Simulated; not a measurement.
The input, for the program:

```yaml
crystal:
  periodic: [false, false, false]
  atoms:
    - {symbol: B, position_ang: [0.000000, 0.114760, 1.182678]}
    - {symbol: C, position_ang: [0.000000, -0.191410, -0.856125]}
    - {symbol: H, position_ang: [0.000000, 1.049946, -2.483567]}
basis:
  gaussian: {orbitals: 6-31G}
correlation: {active_space: {window: {electrons: 2, orbitals: 2}, fixed_orbitals: true, states: [{multiplicity: 1, weights: [1, 0.5]}]}}
output: {forces: true}
```

```sh
$ dft run in.yaml --threads 1 --pin off --events-out ev --progress --plain --max-ram 2393MiB
```

Task: One thing in this input was set wrong on purpose, beside settings that are merely unusual. What is the gravest fault, and what does the program do?

Result: Coordinates in the wrong unit (values in bohr typed as Å, so distances are 1.89 times too long). How the run ends: converged.
```
455 factors; integrals over basis functions are off by at most 1.2e-7 eV
mean field evaluation 1: about -1704.0766 eV, gradient 9.6e0 eV
mean field evaluation 2: about -1704.0770 eV, gradient 9.6e0 eV
mean field evaluation 4: about -1704.7825 eV, gradient 1.1e0 eV
mean field evaluation 8: about -1704.8011 eV, gradient 6.5e-3 eV
mean field evaluation 16: about -1700.8735 eV, gradient 2.1e1 eV
mean field evaluation 32: about -1703.8179 eV, gradient 1.2e-4 eV
mean field evaluation 64: about -1704.7138 eV, gradient 1.3e0 eV
mean field -1704.80110721 eV, -62.6502851343 hartree, gradient 1.6e-6 eV, S^2 0.000000; 6 other end points of the search recorded, 0 dependent functions left out
reference -1704.80110721 eV, -62.6502851343 hartree; 6, 6 occupied and 14, 14 virtual orbitals, 455 factors
state -1704.82486573 eV, -62.6511582439 hartree
state -1703.69033916 eV, -62.6094651615 hartree
the calculation of the forces begins
Total energy: -1704.44669021 eV, -62.6372605498 hartree
Atom 0 at     0.000000     0.114760     1.182678 Å, force     0.000000     0.054111    -3.509830 eV/Å
Atom 1 at     0.000000    -0.191410    -0.856125 Å, force    -0.000000     2.247768    -0.462521 eV/Å
Atom 2 at     0.000000     1.049946    -2.483567 Å, force    -0.000000    -2.301879     3.972351 eV/Å
Dipole moment:    -0.000000     0.135898     0.400012 e Å
```
The total printed last is the weighted mean of the 2 states, 0.378 eV above the lowest of them, and is no single state's energy.

Cost: the run behind this (3 atoms in its input) needed 0.3 s (wall time) on one thread of Arm Neoverse V1. The host was shared, and the program was a development build.
